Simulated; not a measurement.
Results of PBE-D3(BJ) (plane waves, PAW) for PdS2 (Pbca, No. 61).

Settings: plane-wave cutoff 500 eV, scalar-relativistic PAW data made under PBE.

Computed at the level's own relaxed cell.

Task: What does this level give for the equilibrium volume per atom?

Result: 
* **equilibrium volume per atom**: 18.22 Å³/atom

Static lattice: no zero-point or thermal effects.

The result took very roughly 8 core-minutes.
